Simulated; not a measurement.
Nudged elastic band run: AlH₃O

Input:

```yaml
crystal:
  periodic: [false, false, false]
  atoms:
    - { symbol: Al, position_ang: [0.277905, -0.081647, 0.323832] }
    - { symbol: H, position_ang: [0.169838, -0.022115, 1.914404] }
    - { symbol: O, position_ang: [1.783022, -0.416787, -0.444263] }
    - { symbol: H, position_ang: [2.615647, -0.5815, 0.029806] }
    - { symbol: H, position_ang: [-0.930912, 0.150149, -0.676278] }
basis:
  gaussian: { orbitals: def2-SVP }
hamiltonian:
  xc: blyp
neb:
  order_check: false
  images: 9
  f_tol: 0.03
  max_iterations: 60
  final_atoms:
    - { symbol: Al, position_ang: [-0.78041386, 0.10862487, 0.2870039] }
    - { symbol: H, position_ang: [1.71104681, -0.35345027, 1.54071575] }
    - { symbol: O, position_ang: [1.2796458, -0.34629412, 0.66344208] }
    - { symbol: H, position_ang: [1.97778233, -0.39109155, -0.02185335] }
    - { symbol: H, position_ang: [-0.27256108, 0.03031106, -1.32180738] }
  initial_path:
    images:
      - { positions_ang: [[0.277905, -0.081647, 0.323832], [0.169838, -0.022115, 1.914404], [1.783022, -0.416787, -0.444263], [2.615647, -0.5815, 0.029806], [-0.930912, 0.150149, -0.676278]] }
      - { positions_ang: [[0.22229643, -0.06474455, 0.25964228], [0.3404637, -0.05068628, 1.81654308], [1.81395115, -0.32856902, -0.27366158], [2.5487931, -0.64170596, 0.04917882], [-1.01000438, 0.13380581, -0.7042016]] }
      - { positions_ang: [[0.16668786, -0.04784211, 0.19545257], [0.5110894, -0.07925755, 1.71868217], [1.8448803, -0.24035105, -0.10306016], [2.4819392, -0.70191191, 0.06855163], [-1.08909676, 0.11746262, -0.73212521]] }
      - { positions_ang: [[0.11107929, -0.03093966, 0.13126285], [0.68171511, -0.10782883, 1.62082125], [1.87580945, -0.15213307, 0.06754126], [2.4150853, -0.76211787, 0.08792445], [-1.16818914, 0.10111943, -0.76004881]] }
      - { positions_ang: [[0.05547072, -0.01403722, 0.06707314], [0.85234081, -0.13640011, 1.52296034], [1.9067386, -0.06391509, 0.23814268], [2.34823139, -0.82232383, 0.10729726], [-1.24728152, 0.08477624, -0.78797242]] }
      - { positions_ang: [[-0.00013785, 0.00286523, 0.00288342], [1.02296651, -0.16497138, 1.42509942], [1.93766775, 0.02430289, 0.4087441], [2.28137749, -0.88252978, 0.12667008], [-1.3263739, 0.06843305, -0.81589602]] }
      - { positions_ang: [[-0.15619305, 0.02401716, 0.05970752], [1.16058257, -0.20266716, 1.44822269], [1.80606336, -0.04981652, 0.45968369], [2.22065846, -0.78424214, 0.09696539], [-1.11561134, 0.06080866, -0.9170783]] }
      - { positions_ang: [[-0.31224825, 0.04516909, 0.11653162], [1.29819863, -0.24036294, 1.47134595], [1.67445897, -0.12393592, 0.51062329], [2.15993943, -0.68595449, 0.06726071], [-0.90484877, 0.05318426, -1.01826057]] }
      - { positions_ang: [[-0.46830345, 0.06632102, 0.17335571], [1.43581469, -0.27805871, 1.49446922], [1.54285458, -0.19805532, 0.56156289], [2.09922039, -0.58766684, 0.03755602], [-0.69408621, 0.04555986, -1.11944284]] }
      - { positions_ang: [[-0.62435866, 0.08747294, 0.23017981], [1.57343075, -0.31575449, 1.51759248], [1.41125019, -0.27217472, 0.61250248], [2.03850136, -0.48937919, 0.00785134], [-0.48332365, 0.03793546, -1.22062511]] }
      - { positions_ang: [[-0.78041386, 0.10862487, 0.2870039], [1.71104681, -0.35345027, 1.54071575], [1.2796458, -0.34629412, 0.66344208], [1.97778233, -0.39109155, -0.02185335], [-0.27256108, 0.03031106, -1.32180738]] }
```

Run as:

```bash
$ dft run input.yaml --threads 1 --pin off --max-ram 2048MiB --backend cpu --events-out ev --progress --plain --runs-dir out
```

Output, in part (warnings, iteration lines, the closing report on the highest movable image, with atoms numbered from 0):

```
NEB end point (image 0): max|allowed force component| = 1.391e-2 eV/Å (the criterion of neb.relax_end_points is 1.000e-2)
NEB end point (image 10): max|allowed force component| = 1.347e-2 eV/Å (the criterion of neb.relax_end_points is 1.000e-2)
NEB iter   1: max|band force component| = 1.179e1 eV/Å  barrier→ = 4.5813 eV  barrier← = 2.5707 eV  Δτ_max = 0.1936 Å  (287 SCF iters)
NEB iter   2: max|band force component| = 3.437e0 eV/Å  barrier→ = 3.1630 eV  barrier← = 1.1523 eV  Δτ_max = 0.2000 Å  (269 SCF iters)
NEB iter   3: max|band force component| = 1.393e0 eV/Å  barrier→ = 2.8392 eV  barrier← = 0.8286 eV  Δτ_max = 0.1600 Å  (250 SCF iters)
NEB iter   4: max|band force component| = 1.030e0 eV/Å  barrier→ = 2.9048 eV  barrier← = 0.8942 eV  Δτ_max = 0.1020 Å  (242 SCF iters)
NEB iter   5: max|band force component| = 5.425e-1 eV/Å  barrier→ = 2.8917 eV  barrier← = 0.8810 eV  Δτ_max = 0.0546 Å  (241 SCF iters)
NEB iter   6: max|band force component| = 6.660e-1 eV/Å  barrier→ = 2.8656 eV  barrier← = 0.8550 eV  CI = image 5  Δτ_max = 0.1643 Å  (242 SCF iters)
NEB iter   7: max|band force component| = 5.144e-1 eV/Å  barrier→ = 2.9522 eV  barrier← = 0.9415 eV  CI = image 5  Δτ_max = 0.0608 Å  (259 SCF iters)
NEB iter   8: max|band force component| = 1.824e-1 eV/Å  barrier→ = 2.9278 eV  barrier← = 0.9172 eV  CI = image 5  Δτ_max = 0.0841 Å  (238 SCF iters)
NEB iter   9: max|band force component| = 1.499e-1 eV/Å  barrier→ = 2.9219 eV  barrier← = 0.9112 eV  CI = image 5  Δτ_max = 0.0706 Å  (238 SCF iters)
NEB iter  10: max|band force component| = 1.871e-1 eV/Å  barrier→ = 2.9211 eV  barrier← = 0.9104 eV  CI = image 5  Δτ_max = 0.0306 Å  (232 SCF iters)
NEB iter  11: max|band force component| = 9.877e-2 eV/Å  barrier→ = 2.9209 eV  barrier← = 0.9103 eV  CI = image 5  Δτ_max = 0.0247 Å  (230 SCF iters)
NEB iter  12: max|band force component| = 8.164e-2 eV/Å  barrier→ = 2.9208 eV  barrier← = 0.9102 eV  CI = image 5  Δτ_max = 0.0115 Å  (234 SCF iters)
NEB iter  13: max|band force component| = 2.513e-2 eV/Å  barrier→ = 2.9208 eV  barrier← = 0.9101 eV  CI = image 5  Δτ_max = 0.0000 Å  (460 SCF iters)
Total energy: -8686.60164733 eV, -319.2267225491 hartree
Atom 0 at    -0.199491     0.171990     0.413993 Å, force     0.002660    -0.000245    -0.000572 eV/Å
Atom 1 at     1.115061    -0.187229     1.511361 Å, force     0.000301     0.001571     0.000577 eV/Å
Atom 2 at     1.676714    -0.104591     0.315145 Å, force    -0.000807    -0.009616    -0.003049 eV/Å
Atom 3 at     2.274968    -0.792149    -0.071396 Å, force    -0.002450     0.007632     0.002612 eV/Å
Atom 4 at    -0.951751    -0.039921    -1.021601 Å, force     0.000296     0.000658     0.000432 eV/Å
Dipole moment:     0.246350    -0.252599    -0.127720 e Å
```

It converged. A vibrational analysis at the climbing image gives one clearly imaginary mode, 1314i cm⁻¹: a first-order saddle point. The orbitals stay closed-shell, which can raise the energy where a bond breaks towards radicals; this wasn't checked here.

Final band (atoms are numbered from 1 in the order of the input):

```
image  path coordinate (Å)  energy (kJ/mol)  Al1–H2 (Å)  H2–O3 (Å)
    0                 0.00              0.0        1.60       2.88
    1                 0.37             10.9        1.59       2.79
    2                 0.74             45.7        1.58       2.48
    3                 1.11            121.8        1.59       2.09
    4                 1.49            223.9        1.63       1.71
    5                 1.86            281.8        1.75       1.32
    6                 2.15            245.6        1.94       1.07
    7                 2.43            211.2        2.26       0.99
    8                 2.72            199.3        2.54       0.98
    9                 3.01            194.7        2.72       0.98
   10                 3.30            194.0        2.83       0.98
```

The run took 82 s on 1 thread of Arm Neoverse V2, on a shared host, peak memory 0.088 GiB.
